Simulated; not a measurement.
Input file:

```yaml
crystal:
  periodic: [false, false, false]
  atoms:
    - {symbol: Mg, position_ang: [0.000000, 0.000000, -0.125137]}
    - {symbol: H, position_ang: [0.000000, 1.148311, 1.508744]}
    - {symbol: H, position_ang: [0.000000, -1.148311, 1.508744]}
basis:
  gaussian: {orbitals: 6-31G}
magnetization: {spin_polarized: false, initial_magnetization: 2}
correlation: {method: mp2, frozen_orbitals: {Mg: 9}}
accuracy: high
```

```sh
$ dft run in.yaml --threads 1 --pin off --events-out ev --progress --plain --max-ram 2393MiB
```

Problem. One thing in this input was set wrong on purpose, beside settings that are merely unusual. What is the gravest fault, and what does the program do?

Solution. Wrong frozen-orbital counts. How the run ends: refused.
```
Error: "frozen_orbitals" has no count for H
```

Time and hardware: the MP2/6-31G run behind this (3 atoms in its input) lasted 0.03 s of wall time on one thread of Intel Xeon Platinum 8581C. The host was shared, and the program was a development build.
